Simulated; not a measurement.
Input (CCSD(T)/aug-cc-pVQZ) for triplet ammonia, an excited state, at the pyramidal geometry of the singlet ground state:

Input:
```yaml
crystal:
  periodic: [false, false, false]
  atoms:
    - {symbol: N, position_ang: [0.00224146, -0.00382052, 0.11155442]}
    - {symbol: H, position_ang: [-0.00202883, 0.95117179, -0.22808750]}
    - {symbol: H, position_ang: [0.80949996, -0.46442426, -0.29287493]}
    - {symbol: H, position_ang: [-0.82316134, -0.46000387, -0.25991854]}
basis:
  gaussian:
    orbitals: aug-cc-pVQZ
magnetization: {spin_polarized: true, initial_magnetization: 2}
correlation: {method: ccsd_t, electrons: outside_noble_gas}
```

From its output:

```
mean field evaluation 2: about -1523.7193 eV, gradient 1.2e1 eV
mean field evaluation 4: about -1524.7303 eV, gradient 1.5e0 eV
mean field evaluation 8: about -1524.7686 eV, gradient 1.1e-3 eV
mean field evaluation 16: about -1524.7678 eV, gradient 1.7e-1 eV
mean field evaluation 32: about -1523.2500 eV, gradient 2.3e-2 eV
mean field evaluation 64: about -1523.2514 eV, gradient 1.5e-1 eV
mean field -1524.76864826 eV, -56.0342142984 hartree, gradient 4.6e-6 eV, S^2 2.007045; 5 other end points of the search recorded, 0 dependent functions left out
determinant -1524.76864826 eV, -56.0342142984 hartree, with singles and doubles -1530.96924011 eV, -56.2620818457 hartree
determinant -1523.25007706 eV, -55.9784078359 hartree, with singles and doubles -1529.26691311 eV, -56.1995224825 hartree
determinant -1523.25002828 eV, -55.9784060434 hartree, with singles and doubles -1529.26612065 eV, -56.1994933602 hartree
determinant -1522.75416295 eV, -55.9601833286 hartree, with singles and doubles -1528.72643469 eV, -56.1796602667 hartree
1 core orbitals not correlated
reference -1524.76864826 eV, -56.0342142984 hartree; 5, 3 occupied and 212, 214 virtual orbitals, 1275 factors
Unfinished report: …
Error: with its amplitudes the run needs 2.16 GiB of memory by its plan, which may be too low or too high, and 2.13 GiB are given
```

The run stopped after the mean field had converged, because it was given less memory than it planned for the coupled-cluster step. That is a limit of the memory allowance, not a failure of the method or the input. No CCSD(T) energy was obtained.
